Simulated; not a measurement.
A nudged elastic band was laid between two geometries of C$_{2}$H$_{3}$N (6 atoms, charge 0, multiplicity 1).

All numbers below come from UKS PBE-D4/def2-SVP.

| Quantity | Value |
| --- | --- |
| movable images | 5 |
| climbing image | yes |
| spring | 5.0 eV/Å² |
| optimiser | quadratic models (default) |
| start path | through a guess of the saddle point |
| force threshold | 0.05 eV/Å |
| iteration limit | 60 |
| end points | relaxed |

First end point:

```xyz
6
Properties=species:S:1:pos:R:3
C -0.699 -0.207 -0.190
C 0.559 -0.217 -0.482
N 0.136 0.849 0.518
H -1.755 -0.465 -0.306
H 1.452 -0.488 -1.050
H 0.351 0.464 1.464
```

Last end point:

```xyz
6
Properties=species:S:1:pos:R:3
C -0.213 -0.982 0.781
C -0.053 -0.189 -0.588
N 0.099 0.275 0.752
H -0.963 0.099 -1.145
H 0.856 -0.350 -1.195
H 0.315 1.083 1.348
```

Problem. What changes between the two ends?

Solution. Bonds broken: C1–H4. Bonds formed: C2–H4.

Problem. Give the energies along the band, and the barrier.

Solution. The forces met the threshold. The highest image is number 3 of 0 to 6, 202.1 kJ/mol above the first end and 227.9 kJ/mol above the last; the last end lies 25.8 kJ/mol below the first. A vibrational analysis at the climbing image gives one clearly imaginary mode, 1035i cm⁻¹: a first-order saddle point. The orbitals were unrestricted but ended closed-shell.

| image | path coordinate (Å) | energy (kJ/mol) | C1–H4 (Å) | C2–H4 (Å) |
| --- | --- | --- | --- | --- |
| 0 | 0.00 | 0.0 | 1.09 | 2.33 |
| 1 | 0.53 | 26.9 | 1.09 | 2.17 |
| 2 | 1.05 | 107.2 | 1.12 | 1.77 |
| 3 | 1.58 | 202.1 | 1.39 | 1.27 |
| 4 | 2.02 | 99.9 | 1.84 | 1.11 |
| 5 | 2.47 | 4.1 | 2.19 | 1.09 |
| 6 | 2.92 | -25.8 | 2.33 | 1.10 |

Problem. What is the geometry of the highest image?

Solution. 
```xyz
6
Properties=species:S:1:pos:R:3
C -0.903 -0.393 0.433
C 0.219 -0.277 -0.357
N 0.070 0.883 0.488
H -0.907 -0.207 -0.945
H 0.960 -0.748 -1.021
H 0.602 0.678 1.355
```

Problem. What are the harmonic wavenumbers there?

Solution. 1035i, 525, 821, 950, 998, 1061, 1138, 1331, 1475, 2098, 3143, 3313 cm⁻¹.

Time of the run: 3.8 min on 1 thread of Intel(R) Xeon(R) Processor @ 2.50GHz (Skylake/Cascade Lake), on a shared host, peak memory 0.13 GiB.
